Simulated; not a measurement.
**CHAl (singlet): trial inputs and their diagnosis at distance Al1–H3 = 1.897 Å**

3 inputs are run for CHAl (singlet) as typed; the log has to tell whether the result can be used and what must change.

Method: the settings change from run to run; program: unnamed code, Gaussian basis.

17 further runs of the same task are left out: 2 for a mislabelled method, 11 that didn't finish, 4 set aside as unsound or not needed.

## Step 1: The system

The geometry derives from a PBE0/def2-TZVP stationary point (not a proven minimum). One bond is set to the value named and the two fragments are kept rigid.

3 atoms, charge 0, spin multiplicity 1.

Atoms are counted from 1 here; the program's logs count them from 0.

Bond lengths: Al1–C2 1.924 Å, Al1–H3 1.897 Å. Angles: C2–Al1–H3 180.0°.

## Step 2: Attempt 1

in.yaml

```yaml
crystal:
  periodic: [false, false, false]
  atoms:
    - {symbol: Al, position_ang: [0.000000, 0.000000, 0.008843]}
    - {symbol: C, position_ang: [0.000000, 0.000000, -1.914686]}
    - {symbol: H, position_ang: [0.000000, 0.000000, 1.905843]}
basis:
  gaussian: {orbitals: 6-31G}
magnetization: {spin_polarized: false}
correlation: {method: fic_mrcisd_q, electrons: outside_noble_gas}
accuracy: high
output: {forces: true}
```

On the command line:

```sh
dft run in.yaml --threads 1 --pin off --events-out ev --progress --plain --max-ram 2393MiB
```

What it wrote:

```text
Error: this correlation method needs an active space: name one as the reference
```

Run time: 0.03 s. Hardware: 1 thread of Arm Neoverse V2, shared host.

What is wrong: The run was refused. This method needs an active space and has none. To mend it, add an active_space block.

## Step 3: Attempt 2

in.yaml

```yaml
crystal:
  periodic: [false, false, false]
  atoms:
    - {symbol: Al, position_ang: [0.000000, 0.000000, 0.008843]}
    - {symbol: C, position_ang: [0.000000, 0.000000, -1.914686]}
    - {symbol: H, position_ang: [0.000000, 0.000000, 1.905843]}
basis:
  gaussian: {orbitals: aug-cc-pVDZ}
correlation: {active_space: {window: {electrons: 2, orbitals: 2}, states: [{multiplicity: 1, weights: [1, 1]}], root: 2}}
accuracy: high
```

Same command.

What it wrote:

```text
Error: the active space averages no state 2, counted from zero
```

It took 0.03 s on 1 thread of Arm Neoverse V2, shared host.

**Diagnosis.** The run was refused. The root asked for lies beyond the states averaged. To mend it, average more states or name a lower root.

## Step 4: Attempt 3

in.yaml

```yaml
crystal:
  periodic: [false, false, false]
  atoms:
    - {symbol: Al, position_ang: [0.000000, 0.000000, 0.008843]}
    - {symbol: C, position_ang: [0.000000, 0.000000, -1.914686]}
    - {symbol: H, position_ang: [0.000000, 0.000000, 1.905843]}
basis:
  gaussian: {orbitals: x2c-TZVPPall, fitting: {mean_field: def2-universal-jkfit}}
correlation: {method: fic_mrcisd_q, electrons: valence, active_space: {window: {electrons: 2, orbitals: 2}}}
accuracy: high
magnetization: {spin_polarized: true, initial_magnetization: 0}
```

Launched as before.

What it wrote:

```text
Error: invalid value for `correlation.active_space`: it starts from restricted Hartree–Fock orbitals; set hamiltonian.xc: hf without magnetization.spin_polarized
```

Wall time 0.03 s (1 thread of Arm Neoverse V2, shared host).

**Diagnosis.** The run was refused. An active space is asked on unrestricted orbitals. Cure: drop spin_polarized: true.

## Step 5: How the runs ended

| attempt | level | ended | cause | time |
| --- | --- | --- | --- | --- |
| 1 | 'fic_mrcisd_q'/6-31G | refused | this method needs an active space and has none | 0.03 s |
| 2 | CASSCF(2,2)/aug-cc-pVDZ | refused | the root asked for lies beyond the states averaged | 0.03 s |
| 3 | MRCISD+Q(2,2)/x2c-TZVPPall | refused | an active space is asked on unrestricted orbitals | 0.03 s |

3 refused.
